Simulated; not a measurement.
**Nudged elastic band run: C$_{3}$H$_{4}$O**

Input:

```yaml
crystal:
  periodic: [false, false, false]
  atoms:
    - { symbol: O, position_ang: [-0.86332, 1.52734, -0.819756] }
    - { symbol: C, position_ang: [-0.180966, 0.547059, -0.101932] }
    - { symbol: C, position_ang: [0.55214, 0.250863, 0.962167] }
    - { symbol: C, position_ang: [0.238467, -0.912419, 0.007095] }
    - { symbol: H, position_ang: [-1.236095, 0.992143, -1.62585] }
    - { symbol: H, position_ang: [1.058853, 0.535528, 1.888316] }
    - { symbol: H, position_ang: [1.030362, -1.313614, -0.661072] }
    - { symbol: H, position_ang: [-0.50714, -1.6841, 0.295132] }
basis:
  gaussian: { orbitals: STO-3G }
hamiltonian:
  xc: pbe
  dispersion: d4
neb:
  order_check: false
  images: 5
  f_tol: 0.03
  max_iterations: 60
  final_atoms:
    - { symbol: O, position_ang: [-0.63266282, 0.82680714, -0.83735818] }
    - { symbol: C, position_ang: [-0.16256482, 0.31485966, 0.52494676] }
    - { symbol: C, position_ang: [1.02627333, 0.38550164, -0.48952044] }
    - { symbol: C, position_ang: [0.33526379, -0.99588362, -0.00565435] }
    - { symbol: H, position_ang: [-0.54683585, 1.86299142, -0.74093254] }
    - { symbol: H, position_ang: [-0.59139079, 0.736337, 1.45314039] }
    - { symbol: H, position_ang: [-0.30550434, -1.6213343, -0.65382728] }
    - { symbol: H, position_ang: [0.9697225, -1.56647893, 0.69330563] }
  initial_path:
    images:
      - { positions_ang: [[-0.86332, 1.52734, -0.819756], [-0.180966, 0.547059, -0.101932], [0.55214, 0.250863, 0.962167], [0.238467, -0.912419, 0.007095], [-1.236095, 0.992143, -1.62585], [1.058853, 0.535528, 1.888316], [1.030362, -1.313614, -0.661072], [-0.50714, -1.6841, 0.295132]] }
      - { positions_ang: [[-0.64773523, 1.39780164, -0.83093218], [-0.23902588, 0.43106389, -0.03993956], [0.57622807, 0.15900836, 0.94717515], [0.27197911, -0.97484327, 0.01475372], [-1.18236412, 1.23241291, -1.34248187], [0.73688619, 0.76923473, 1.5449973], [0.99846693, -1.31536829, -0.70425136], [-0.42213406, -1.75650997, 0.3547788]] }
      - { positions_ang: [[-0.43215046, 1.26826328, -0.84210836], [-0.29708577, 0.31506877, 0.02205289], [0.60031613, 0.06715372, 0.93218329], [0.30549122, -1.03726753, 0.02241243], [-1.12863324, 1.47268282, -1.05911375], [0.41491938, 1.00294147, 1.20167861], [0.96657186, -1.31712258, -0.74743072], [-0.33712812, -1.82891995, 0.4144256]] }
      - { positions_ang: [[-0.21656569, 1.13872492, -0.85328453], [-0.35514565, 0.19907366, 0.08404533], [0.6244042, -0.02470092, 0.91719144], [0.33900333, -1.0996918, 0.03007115], [-1.07490236, 1.71295273, -0.77574562], [0.09295257, 1.2366482, 0.85835991], [0.93467679, -1.31887687, -0.79061008], [-0.25212218, -1.90132992, 0.4740724]] }
      - { positions_ang: [[-0.35526473, 1.03475233, -0.84797575], [-0.29095204, 0.23766899, 0.23101247], [0.75836058, 0.11203327, 0.44828748], [0.33775682, -1.06508907, 0.01816265], [-0.89888019, 1.76296562, -0.76414126], [-0.13516189, 1.0698778, 1.05662007], [0.52128308, -1.41969601, -0.74501581], [0.15515938, -1.78971292, 0.54715015]] }
      - { positions_ang: [[-0.49396378, 0.93077973, -0.84266696], [-0.22675843, 0.27626432, 0.37797962], [0.89231695, 0.24876745, -0.02061648], [0.3365103, -1.03048635, 0.00625415], [-0.72285802, 1.81297852, -0.7525369], [-0.36327634, 0.9031074, 1.25488023], [0.10788937, -1.52051516, -0.69942155], [0.56244094, -1.67809592, 0.62022789]] }
      - { positions_ang: [[-0.63266282, 0.82680714, -0.83735818], [-0.16256482, 0.31485966, 0.52494676], [1.02627333, 0.38550164, -0.48952044], [0.33526379, -0.99588362, -0.00565435], [-0.54683585, 1.86299142, -0.74093254], [-0.59139079, 0.736337, 1.45314039], [-0.30550434, -1.6213343, -0.65382728], [0.9697225, -1.56647893, 0.69330563]] }
```

Launched with:

```bash
$ dft run input.yaml --threads 1 --pin off --max-ram 2048MiB --backend cpu --events-out ev --progress --plain --runs-dir out
```

Output, in part (warnings, iteration lines, the closing report on the highest movable image, with atoms numbered from 0):

```
NEB end point (image 0): max|allowed force component| = 1.837e-2 eV/Å (the criterion of neb.relax_end_points is 1.000e-2)
NEB end point (image 6): max|allowed force component| = 7.547e-3 eV/Å (the criterion of neb.relax_end_points is 1.000e-2)
NEB iter   1: max|band force component| = 4.990e1 eV/Å  barrier→ = 18.7697 eV  barrier← = 16.6210 eV  Δτ_max = 0.2000 Å  (170 SCF iters)
NEB iter   2: max|band force component| = 1.574e1 eV/Å  barrier→ = 7.9672 eV  barrier← = 5.8184 eV  Δτ_max = 0.2000 Å  (162 SCF iters)
NEB iter   3: max|band force component| = 7.496e0 eV/Å  barrier→ = 5.1016 eV  barrier← = 2.9528 eV  Δτ_max = 0.1997 Å  (145 SCF iters)
NEB iter   4: max|band force component| = 2.850e0 eV/Å  barrier→ = 4.3073 eV  barrier← = 2.1585 eV  Δτ_max = 0.1965 Å  (158 SCF iters)
NEB iter   5: max|band force component| = 2.281e0 eV/Å  barrier→ = 3.7536 eV  barrier← = 1.6048 eV  Δτ_max = 0.2000 Å  (150 SCF iters)
NEB iter   6: max|band force component| = 2.117e0 eV/Å  barrier→ = 4.0358 eV  barrier← = 1.8870 eV  Δτ_max = 0.0974 Å  (150 SCF iters)
NEB iter   7: max|band force component| = 2.397e0 eV/Å  barrier→ = 3.8254 eV  barrier← = 1.6766 eV  Δτ_max = 0.0496 Å  (148 SCF iters)
NEB iter   8: max|band force component| = 1.580e0 eV/Å  barrier→ = 3.6603 eV  barrier← = 1.5115 eV  Δτ_max = 0.0991 Å  (136 SCF iters)
NEB iter   9: max|band force component| = 9.405e-1 eV/Å  barrier→ = 3.5184 eV  barrier← = 1.3696 eV  Δτ_max = 0.1886 Å  (141 SCF iters)
NEB iter  10: max|band force component| = 1.972e0 eV/Å  barrier→ = 3.4230 eV  barrier← = 1.2742 eV  Δτ_max = 0.0961 Å  (145 SCF iters)
NEB iter  11: max|band force component| = 1.433e0 eV/Å  barrier→ = 3.2708 eV  barrier← = 1.1220 eV  Δτ_max = 0.0954 Å  (137 SCF iters)
NEB iter  12: max|band force component| = 1.148e0 eV/Å  barrier→ = 3.1744 eV  barrier← = 1.0256 eV  Δτ_max = 0.0984 Å  (136 SCF iters)
NEB iter  13: max|band force component| = 1.039e0 eV/Å  barrier→ = 3.0990 eV  barrier← = 0.9502 eV  Δτ_max = 0.0983 Å  (141 SCF iters)
NEB iter  14: max|band force component| = 9.667e-1 eV/Å  barrier→ = 3.0302 eV  barrier← = 0.8815 eV  Δτ_max = 0.0968 Å  (138 SCF iters)
NEB iter  15: max|band force component| = 1.225e0 eV/Å  barrier→ = 3.0060 eV  barrier← = 0.8572 eV  Δτ_max = 0.1963 Å  (137 SCF iters)
NEB iter  16: max|band force component| = 1.207e0 eV/Å  barrier→ = 3.2515 eV  barrier← = 1.1028 eV  Δτ_max = 0.1708 Å  (146 SCF iters)
NEB iter  17: max|band force component| = 1.701e0 eV/Å  barrier→ = 3.4911 eV  barrier← = 1.3423 eV  Δτ_max = 0.0835 Å  (147 SCF iters)
NEB iter  18: max|band force component| = 1.507e0 eV/Å  barrier→ = 3.3699 eV  barrier← = 1.2212 eV  Δτ_max = 0.0843 Å  (140 SCF iters)
NEB iter  19: max|band force component| = 4.000e-1 eV/Å  barrier→ = 3.3325 eV  barrier← = 1.1837 eV  CI = image 2  Δτ_max = 0.1684 Å  (138 SCF iters)
NEB iter  20: max|band force component| = 2.464e-1 eV/Å  barrier→ = 3.3394 eV  barrier← = 1.1906 eV  CI = image 2  Δτ_max = 0.1652 Å  (151 SCF iters)
NEB iter  21: max|band force component| = 2.509e-1 eV/Å  barrier→ = 3.3377 eV  barrier← = 1.1889 eV  CI = image 2  Δτ_max = 0.0835 Å  (144 SCF iters)
NEB iter  22: max|band force component| = 1.614e-1 eV/Å  barrier→ = 3.3373 eV  barrier← = 1.1885 eV  CI = image 2  Δτ_max = 0.0198 Å  (134 SCF iters)
NEB iter  23: max|band force component| = 6.515e-2 eV/Å  barrier→ = 3.3373 eV  barrier← = 1.1885 eV  CI = image 2  Δτ_max = 0.0054 Å  (123 SCF iters)
NEB iter  24: max|band force component| = 1.885e-2 eV/Å  barrier→ = 3.3373 eV  barrier← = 1.1885 eV  CI = image 2  Δτ_max = 0.0000 Å  (252 SCF iters)
Total energy: -5143.43968115 eV, -189.0179219336 hartree
Atom 0 at    -0.503686     1.518571    -0.818722 Å, force    -0.000708    -0.003405    -0.000165 eV/Å
Atom 1 at     0.083843     0.528262    -0.012151 Å, force     0.000858     0.005031    -0.000500 eV/Å
Atom 2 at     1.318154     0.145281     0.739465 Å, force     0.000360    -0.000489     0.000766 eV/Å
Atom 3 at     0.268271    -0.956107     0.076933 Å, force    -0.002300    -0.001110     0.000579 eV/Å
Atom 4 at    -1.370986     1.052609    -1.153966 Å, force     0.001120    -0.000103     0.000460 eV/Å
Atom 5 at    -0.002675     0.702248     1.236971 Å, force     0.000432    -0.001847    -0.001190 eV/Å
Atom 6 at     0.714624    -1.462090    -0.794225 Å, force    -0.000304     0.001906    -0.000036 eV/Å
Atom 7 at    -0.415245    -1.585974     0.669794 Å, force     0.000541     0.000017     0.000086 eV/Å
Dipole moment:    -0.622231    -0.050580    -0.226366 e Å
```

The forces met the threshold. Neighbouring images differ by up to 2.4 eV, so the band resolves the path poorly. A vibrational analysis at the climbing image gives one clearly imaginary mode, 801i cm⁻¹: a first-order saddle point. The orbitals stay closed-shell, which can raise the energy where a bond breaks towards radicals; this wasn't checked here. Limits of this set-up: minimal basis.

Final band (atoms are numbered from 1 in the order of the input):

| image | path coordinate (Å) | energy (eV) | C3–H6 (Å) | C2–H6 (Å) |
| --- | --- | --- | --- | --- |
| 0 | 0.00 | 0.00 | 1.09 | 2.34 |
| 1 | 0.92 | 0.95 | 1.10 | 2.01 |
| 2 | 1.84 | 3.34 | 1.52 | 1.26 |
| 3 | 2.63 | 2.89 | 2.19 | 1.12 |
| 4 | 3.42 | 2.88 | 2.32 | 1.11 |
| 5 | 4.21 | 2.67 | 2.45 | 1.11 |
| 6 | 5.00 | 2.15 | 2.55 | 1.11 |

The run took 2.1 min on 1 thread of Arm Neoverse V1 (shared host), peak memory 0.08 GiB.
